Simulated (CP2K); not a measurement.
**C2H2F2S (SMILES FC1(F)CS1) at GFN0-xTB**

What is the vertical singlet–triplet gap of C2H2F2S at GFN0-xTB? 

The calculation is run with CP2K 2026.2.

1 further run of the same task is left out (it didn't finish).

### 1 The molecule

The species is C2H2F2S (7 atoms), meant as a singlet with charge 0. As SMILES, `FC1(F)CS1`. Geometry: relaxed at GFN2-xTB.

Bond lengths: F1–C2 1.338 Å, C2–F3 1.338 Å, C2–C4 1.475 Å, C2–S5 1.787 Å, C4–S5 1.821 Å, C4–H6 1.081 Å, C4–H7 1.082 Å. Some angles: F1–C2–F3 107.8°, F1–C2–C4 120.0°, F1–C2–S5 118.7°, F3–C2–C4 120.2°, F3–C2–S5 118.8°, C4–C2–S5 67.1°, C2–C4–S5 64.7°, C2–S5–C4 48.2°, C2–C4–H6 117.7°, C2–C4–H7 117.7°.

### 2 Energy and forces at GFN0-xTB

The input, molecule.pdb:

```
HETATM    1 F    MOL A   1       0.550  -0.989   1.387  1.00  0.00           F
HETATM    2 C    MOL A   1       0.129  -0.652   0.162  1.00  0.00           C
HETATM    3 F    MOL A   1      -0.643  -1.646  -0.292  1.00  0.00           F
HETATM    4 C    MOL A   1      -0.213   0.750  -0.141  1.00  0.00           C
HETATM    5 S    MOL A   1       1.286   0.119  -0.960  1.00  0.00           S
HETATM    6 H    MOL A   1      -0.049   1.486   0.633  1.00  0.00           H
HETATM    7 H    MOL A   1      -1.059   0.932  -0.790  1.00  0.00           H
END
```

The input, run.inp:

```
&GLOBAL
    PROJECT run
    RUN_TYPE ENERGY_FORCE
    PRINT_LEVEL MEDIUM
&END GLOBAL

&FORCE_EVAL
    METHOD QS
    &DFT
        &QS
            METHOD XTB
            EPS_DEFAULT 1.0E-10
            &XTB
                GFN_TYPE 0
                CHECK_ATOMIC_CHARGES F
            &END XTB
        &END QS
        &POISSON
            PERIODIC NONE
            POISSON_SOLVER ANALYTIC
        &END POISSON
        &SCF
            SCF_GUESS ATOMIC
            EPS_SCF 1.0E-07
            MAX_SCF 150
            ADDED_MOS 2
            &DIAGONALIZATION
                ALGORITHM STANDARD
            &END DIAGONALIZATION
            &MIXING
                METHOD DIRECT_P_MIXING
                ALPHA 0.4
            &END MIXING
        &END SCF
        &PRINT
            &MOMENTS
                PERIODIC F
                REFERENCE COM
                MAX_MOMENT 1
            &END MOMENTS
            &MO ON
                ENERGIES T
                OCCUPATION_NUMBERS T
                NDIGITS 6
                &EACH
                    QS_SCF 0
                &END EACH
                ADD_LAST NUMERIC
            &END MO
            &HIRSHFELD OFF
            &END HIRSHFELD
        &END PRINT
    &END DFT
    # atoms, cell and kinds
    &SUBSYS
        # vacuum box
        &CELL
            ABC 14.3 15.1 14.3
            PERIODIC NONE
        &END CELL
        &TOPOLOGY
            COORD_FILE_NAME molecule.pdb
            COORD_FILE_FORMAT PDB
            CONN_FILE_FORMAT OFF
            &CENTER_COORDINATES
            &END CENTER_COORDINATES
        &END TOPOLOGY
    &END SUBSYS
    &PRINT
        &FORCES ON
        &END FORCES
    &END PRINT
&END FORCE_EVAL
```

Command:

```bash
$ OMP_NUM_THREADS=1 cp2k.psmp -i run.inp -o run.out
```

Log:

```text
CP2K| version string:                                       CP2K version 2026.2
[...]
 GLOBAL| Method name                                                        CP2K
[...]
 GLOBAL| Run type                                                   ENERGY_FORCE
[...]
                             - Atoms:                                          7
[...]
                             - Spherical basis functions:                     29
[...]
 Number of electrons:                                                         30
[...]
 TB_DIPOLE| Moment [Debye]         -1.69813172       1.13614902       0.75586067
 TB_DIPOLE| Derivative [a.u.]       0.00000000       0.00000000       0.00000000
[...]
 ENERGY| Total FORCE_EVAL ( QS ) energy [hartree]            -16.271338610998658
 FORCES| Atomic forces [hartree/bohr]
 FORCES|   Atom     x               y               z               |f|
 FORCES|      1 -2.15979186E-03  1.25164706E-03 -1.79720824E-03   3.07591917E-03
 FORCES|      2  4.60211276E-03  1.31738781E-02 -8.01871608E-03   1.60944187E-02
 FORCES|      3  1.50230297E-04  2.55064805E-03  1.51163501E-03   2.96873963E-03
 FORCES|      4  3.60756479E-04 -1.84286230E-02  5.99948527E-03   1.93839654E-02
 FORCES|      5 -4.56952615E-03 -1.89817855E-03  3.97414146E-03   6.34645188E-03
 FORCES|      6  1.14440149E-03  2.05108139E-03 -2.10129493E-04   2.35812299E-03
 FORCES|      7  4.71816988E-04  1.29954694E-03 -1.45920792E-03   2.01015454E-03
 FORCES| Sum    -7.94720192E-17  3.49113100E-17 -9.71445147E-17
 FORCES| Total atomic force                                       1.30275317E-16
[...]
```

Run time: 0.42 s. Hardware: 1 thread of Arm Neoverse N1, shared host; peak memory 0.14 GiB.

### 3 The triplet

molecule.pdb is that of step 2.

The input, qs.inp:

```
&GLOBAL
  PROJECT qs
  RUN_TYPE ENERGY_FORCE
  PRINT_LEVEL MEDIUM
&END GLOBAL

&FORCE_EVAL
  METHOD QUICKSTEP
  &DFT
    MULTIPLICITY 3
    UKS T
    # Quickstep
    &QS
      METHOD XTB
      EPS_DEFAULT 1.0E-10
      &XTB
        GFN_TYPE 0
        CHECK_ATOMIC_CHARGES F
      &END XTB
    &END QS
    # cluster boundary conditions
    &POISSON
      PERIODIC NONE
      POISSON_SOLVER ANALYTIC
    &END POISSON
    &SCF
      SCF_GUESS ATOMIC
      EPS_SCF 1.0E-07
      MAX_SCF 150
      ADDED_MOS 8
      &DIAGONALIZATION
        ALGORITHM STANDARD
      &END DIAGONALIZATION
      &MIXING
        METHOD DIRECT_P_MIXING
        ALPHA 0.4
      &END MIXING
    &END SCF
    &PRINT
      &MOMENTS
        PERIODIC F
        REFERENCE COM
        MAX_MOMENT 1
      &END MOMENTS
      &MO ON
        ENERGIES T
        OCCUPATION_NUMBERS T
        NDIGITS 6
        &EACH
          QS_SCF 0
        &END EACH
        ADD_LAST NUMERIC
      &END MO
      &HIRSHFELD OFF
      &END HIRSHFELD
    &END PRINT
  &END DFT
  # atoms, cell and kinds
  &SUBSYS
    &CELL
      ABC 14.3 15.1 14.3
      PERIODIC NONE
    &END CELL
    &TOPOLOGY
      COORD_FILE_NAME molecule.pdb
      COORD_FILE_FORMAT PDB
      CONN_FILE_FORMAT OFF
      &CENTER_COORDINATES
      &END CENTER_COORDINATES
    &END TOPOLOGY
  &END SUBSYS
  # extra output
  &PRINT
    &FORCES ON
    &END FORCES
  &END PRINT
&END FORCE_EVAL
```

Command:

```bash
$ OMP_NUM_THREADS=1 cp2k.psmp qs.inp > qs.out
```

Log:

```text
CP2K| version string:                                       CP2K version 2026.2
[...]
 GLOBAL| Method name                                                        CP2K
[...]
 GLOBAL| Run type                                                   ENERGY_FORCE
[...]
                             - Atoms:                                          7
[...]
                             - Spherical basis functions:                     29
[...]
 Number of electrons:                                                         16
[...]
 TB_DIPOLE| Moment [Debye]          0.83493324       1.12008598      -1.03603045
 TB_DIPOLE| Derivative [a.u.]       0.00000000       0.00000000       0.00000000
[...]
 ENERGY| Total FORCE_EVAL ( QS ) energy [hartree]            -16.112582533050752
 FORCES| Atomic forces [hartree/bohr]
 FORCES|   Atom     x               y               z               |f|
 FORCES|      1 -4.33556161E-03  1.65739480E-04  1.52001698E-02   1.58072681E-02
 FORCES|      2  1.58877605E-02 -8.85838040E-03 -7.43656479E-03   1.96518277E-02
 FORCES|      3 -1.49697858E-02 -5.67674097E-03  3.96503694E-04   1.60149021E-02
 FORCES|      4 -4.07557381E-02  2.00125241E-02  2.02657606E-02   4.97215483E-02
 FORCES|      5  5.31281440E-02 -9.87102912E-03 -3.39055510E-02   6.37935991E-02
 FORCES|      6 -4.03740930E-03  2.55219884E-03  3.54503847E-03   5.94825105E-03
 FORCES|      7 -4.91740961E-03  1.67568805E-03  1.93464318E-03   5.54361723E-03
 FORCES| Sum    -9.88792381E-17  2.75604192E-16 -1.31188463E-16
 FORCES| Total atomic force                                       3.20850724E-16
[...]
```

It took 0.4 s on 1 thread of Arm Neoverse N1, shared host; peak memory 0.14 GiB.

### 4 Outcome

At GFN0-xTB:

| quantity | value |
| --- | --- |
| singlet: total energy | -16.27134 Eh |
| singlet: dipole moment (from atomic charges alone) | 2.18 D |
| singlet: HOMO energy | -10.94 eV |
| singlet: LUMO energy | -6.62 eV |
| singlet: HOMO–LUMO gap | 4.32 eV |
| singlet: dispersion energy | -4.06 kJ/mol |
| singlet: largest force on an atom | 0.997 eV/Å |
| triplet: total energy | -16.11258 Eh |
| triplet: dipole moment (from atomic charges alone) | 1.74 D |
| triplet: HOMO energy (highest over α and β) | -6.62 eV |
| triplet: dispersion energy | -4.06 kJ/mol |
| triplet: largest force on an atom | 3.280 eV/Å |
| vertical energy of the triplet above the singlet | 4.320 eV |

In words: The method runs without spin polarisation, so open shells lack the exchange term that lowers high spin: such gaps come out too high and can have the wrong sign. The largest force (singlet) is 1.00 eV/Å: the shape isn't a stationary point for this species at this level. At this shape the triplet lies 4.32 eV (100 kcal/mol) above the singlet. The dipole (singlet) comes from point charges on the atoms alone, without atomic dipoles, so it is partial. The dipole (triplet) comes from point charges on the atoms alone, without atomic dipoles, so it is partial.
